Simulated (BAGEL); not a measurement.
**HF/STO-3G (density fitting with qzvpp-jkfit) run of C2H3OP (SMILES O=[PH]1C=C1)**

Aim: the vertical ionisation energy of C2H3OP at HF/STO-3G (density fitting with qzvpp-jkfit), from 2 runs. 

Program for the calculation: BAGEL 1.2.2.

3 further runs of the same task are left out: 2 that didn't finish, 1 set aside as unsound or not needed.

## Step 1: The molecule

C2H3OP has 7 atoms, charge 0, and is taken as a singlet. As SMILES, `O=[PH]1C=C1`. The coordinates come from a GFN2-xTB relaxation.

Bond lengths: O1–P2 1.461 Å, P2–C3 1.790 Å, P2–C4 1.791 Å, C3–C4 1.342 Å, P2–H5 1.382 Å, C3–H6 1.071 Å, C4–H7 1.071 Å. Some angles: O1–P2–C3 126.4°, O1–P2–C4 126.4°, C3–P2–C4 44.0°, P2–C3–C4 68.0°, P2–C4–C3 68.0°, O1–P2–H5 117.1°, C3–P2–H5 111.4°, C4–P2–H5 111.3°, P2–C3–H6 153.3°, C4–C3–H6 138.3°.

## Step 2: The energy at HF/STO-3G (density fitting with qzvpp-jkfit)

File input.json:

```json
{ "bagel" : [

{
  "title" : "molecule",
  "basis" : "sto-3g",
  "df_basis" : "qzvpp-jkfit",
  "angstrom" : "true",
  "geometry" : [
    { "atom" : "O", "xyz" : [   -1.161700,    0.322450,   -1.822840 ] },
    { "atom" : "P", "xyz" : [   -0.729730,   -0.235730,   -0.543910 ] },
    { "atom" : "C", "xyz" : [    0.173300,    0.625720,    0.739630 ] },
    { "atom" : "C", "xyz" : [    0.944010,   -0.262220,    0.091840 ] },
    { "atom" : "H", "xyz" : [   -1.480190,   -1.272140,   -0.022900 ] },
    { "atom" : "H", "xyz" : [    0.282240,    1.383240,    1.488840 ] },
    { "atom" : "H", "xyz" : [    1.972060,   -0.561330,    0.069350 ] }
  ]
},
{
  "title" : "hf"
},
{
  "title" : "print",
  "file" : "orbitals.molden",
  "orbitals" : "true"
}

]}
```

Launch:

```sh
$ BAGEL_NUM_THREADS=1 BAGEL input.json > input.out
```

The log of the run:

```text
* using 1 threads per process

  ===============================================================
  ===============================================================

  *** Geometry ***

  { "atom" : "O", "xyz" : [     -2.195295,      0.609342,     -3.444668 ] },
  { "atom" : "P", "xyz" : [     -1.378990,     -0.445465,     -1.027841 ] },
  { "atom" : "C", "xyz" : [      0.327490,      1.182439,      1.397698 ] },
  { "atom" : "C", "xyz" : [      1.783920,     -0.495524,      0.173552 ] },
  { "atom" : "H", "xyz" : [     -2.797154,     -2.403996,     -0.043275 ] },
  { "atom" : "H", "xyz" : [      0.533356,      2.613945,      2.813500 ] },
  { "atom" : "H", "xyz" : [      3.726653,     -1.060760,      0.131053 ] },

  Number of auxiliary basis functions:      409

  Since a DF basis is specified, we compute 2- and 3-index integrals:
    o Being stored without compression. Storage requirement is 0.002 GB

  Number of basis functions:       27
  Number of electrons      :       38

    * METHOD: MOLECULE                             0.10

  *** RHF ***

  === Nuclear Repulsion ===
   155.4165825375

      * DIIS with orbital gradients will be used.

  === RHF iteration (sto-3g) ===
      0       -486.88444890          0.02134086           0.01
      1       -486.95969212          0.01783264           0.01
      2       -487.03830602          0.00196955           0.01
      3       -487.04019255          0.00062662           0.01
      4       -487.04050010          0.00025185           0.01
      5       -487.04055425          0.00003784           0.01
      6       -487.04055521          0.00001340           0.01
      7       -487.04055539          0.00000458           0.01
      8       -487.04055540          0.00000247           0.01
      9       -487.04055540          0.00000065           0.01
     10       -487.04055540          0.00000027           0.01
     11       -487.04055540          0.00000010           0.01
     12       -487.04055540          0.00000002           0.01
     13       -487.04055540          0.00000001           0.01
     14       -487.04055540          0.00000001           0.01
    * SCF iteration converged.

    * Permanent dipole moment:
           (   -0.242637,     0.559821,    -1.057897) a.u.

    * METHOD: HF                                   0.24

    * METHOD: PRINT                                0.00

  ===============================================================
```

It took 0.5 s on 1 thread of Arm Neoverse V2, shared host; peak memory 0.081 GiB.

## Step 3: The doublet cation, same level

File calc.json:

```json
{ "bagel": [

{
  "title": "molecule",
  "basis": "sto-3g",
  "df_basis": "qzvpp-jkfit",
  "angstrom": true,
  "geometry": [
    { "atom": "O", "xyz": [   -1.161700,    0.322450,   -1.822840 ] },
    { "atom": "P", "xyz": [   -0.729730,   -0.235730,   -0.543910 ] },
    { "atom": "C", "xyz": [    0.173300,    0.625720,    0.739630 ] },
    { "atom": "C", "xyz": [    0.944010,   -0.262220,    0.091840 ] },
    { "atom": "H", "xyz": [   -1.480190,   -1.272140,   -0.022900 ] },
    { "atom": "H", "xyz": [    0.282240,    1.383240,    1.488840 ] },
    { "atom": "H", "xyz": [    1.972060,   -0.561330,    0.069350 ] }
  ]
},
{
  "title": "uhf",
  "charge": 1,
  "nopen": 1
},
{
  "title": "print",
  "file": "orbitals.molden",
  "orbitals": true
}

]}
```

Launch:

```sh
$ BAGEL_NUM_THREADS=1 BAGEL calc.json > calc.out
```

The log of the run:

```text
* using 1 threads per process

  ===============================================================
  ===============================================================

  *** Geometry ***

  { "atom" : "O", "xyz" : [     -2.195295,      0.609342,     -3.444668 ] },
  { "atom" : "P", "xyz" : [     -1.378990,     -0.445465,     -1.027841 ] },
  { "atom" : "C", "xyz" : [      0.327490,      1.182439,      1.397698 ] },
  { "atom" : "C", "xyz" : [      1.783920,     -0.495524,      0.173552 ] },
  { "atom" : "H", "xyz" : [     -2.797154,     -2.403996,     -0.043275 ] },
  { "atom" : "H", "xyz" : [      0.533356,      2.613945,      2.813500 ] },
  { "atom" : "H", "xyz" : [      3.726653,     -1.060760,      0.131053 ] },

  Number of auxiliary basis functions:      409

  Since a DF basis is specified, we compute 2- and 3-index integrals:
    o Being stored without compression. Storage requirement is 0.002 GB

  Number of basis functions:       27
  Number of electrons      :       38

    * METHOD: MOLECULE                             0.10

  *** Open-shell HF ***

  === Nuclear Repulsion ===
   155.4165825375

      * DIIS with orbital gradients will be used.

  === UHF iteration (sto-3g) ===
      0       -486.61250221          0.05062872           0.02
      1       -486.71735532          0.04686132           0.02
      2       -486.82777154          0.02648332           0.02
      3       -486.88835162          0.00641415           0.02
      4       -486.90381410          0.00251555           0.02
      5       -486.90577389          0.00042513           0.02
      6       -486.90591233          0.00018329           0.02
      7       -486.90597609          0.00005227           0.02
      8       -486.90600002          0.00004080           0.02
      9       -486.90601467          0.00003253           0.02
     10       -486.90603150          0.00001435           0.02
     11       -486.90603280          0.00000357           0.02
     12       -486.90603296          0.00000127           0.02
     13       -486.90603298          0.00000088           0.02
     14       -486.90603301          0.00000072           0.02
     15       -486.90603304          0.00000070           0.02
     16       -486.90603305          0.00000071           0.02
     17       -486.90603303          0.00000070           0.02
     18       -486.90603301          0.00000067           0.02
     19       -486.90603300          0.00000065           0.02
     20       -486.90603298          0.00000061           0.02
     21       -486.90603295          0.00000051           0.02
     22       -486.90603294          0.00000047           0.02
     23       -486.90603293          0.00000039           0.02
     24       -486.90603292          0.00000030           0.02
     25       -486.90603292          0.00000028           0.02
     26       -486.90603292          0.00000029           0.02
     27       -486.90603292          0.00000026           0.02
     28       -486.90603290          0.00000018           0.02
     29       -486.90603290          0.00000012           0.02
     30       -486.90603290          0.00000009           0.02
     31       -486.90603290          0.00000008           0.02
     32       -486.90603290          0.00000007           0.02
     33       -486.90603290          0.00000006           0.02
     34       -486.90603290          0.00000005           0.02
     35       -486.90603290          0.00000005           0.02
     36       -486.90603290          0.00000005           0.02
     37       -486.90603290          0.00000005           0.02
     38       -486.90603290          0.00000005           0.02
     39       -486.90603290          0.00000005           0.02
     40       -486.90603290          0.00000005           0.02
     41       -486.90603290          0.00000005           0.02
     42       -486.90603290          0.00000005           0.02
     43       -486.90603290          0.00000005           0.02
     44       -486.90603290          0.00000005           0.02
     45       -486.90603290          0.00000005           0.02
     46       -486.90603290          0.00000005           0.02
     47       -486.90603290          0.00000005           0.02
     48       -486.90603290          0.00000005           0.02
     49       -486.90603290          0.00000005           0.02
     50       -486.90603290          0.00000005           0.02
     51       -486.90603290          0.00000005           0.02
     52       -486.90603290          0.00000005           0.02
     53       -486.90603290          0.00000005           0.02
     54       -486.90603290          0.00000005           0.02
     55       -486.90603290          0.00000005           0.02
     56       -486.90603290          0.00000005           0.02
     57       -486.90603290          0.00000005           0.02
     58       -486.90603290          0.00000005           0.02
     59       -486.90603290          0.00000004           0.02
     60       -486.90603290          0.00000004           0.02
     61       -486.90603290          0.00000004           0.02
     62       -486.90603290          0.00000004           0.02
     63       -486.90603290          0.00000004           0.02
     64       -486.90603290          0.00000004           0.02
     65       -486.90603290          0.00000003           0.02
     66       -486.90603290          0.00000002           0.02
     67       -486.90603290          0.00000002           0.02
     68       -486.90603290          0.00000001           0.02
     69       -486.90603290          0.00000001           0.02
    * SCF iteration converged.

    * S^2 (UHF) is 0.7913

    * Permanent dipole moment:
           (   -0.163847,     0.362964,    -0.692574) a.u.

    * METHOD: UHF                                  1.72

    * METHOD: PRINT                                0.00

  ===============================================================
```

Run time: 2 s. Hardware: 1 thread of Arm Neoverse V2, shared host; peak memory 0.081 GiB.

## Step 4: Results

Level: HF/STO-3G (density fitting with qzvpp-jkfit).

| quantity | value |
| --- | --- |
| singlet C2H3OP: total energy | -487.04056 Eh |
| singlet C2H3OP: dipole moment | 3.10 D |
| singlet C2H3OP: HOMO energy | -6.05 eV |
| singlet C2H3OP: LUMO energy | 8.12 eV |
| singlet C2H3OP: HOMO–LUMO gap | 14.16 eV |
| doublet cation: total energy | -486.90603 Eh |
| doublet cation: ⟨S²⟩ | 0.791 |
| vertical ionisation energy (to the doublet cation) | 3.661 eV |

What this shows: Removing an electron at fixed nuclei costs 3.66 eV (84 kcal/mol). −ε(HOMO) before ionisation, 6.05 eV, is 2.39 eV above this ionisation energy. In a minimal basis such a difference can be off by several eV, whatever the method.
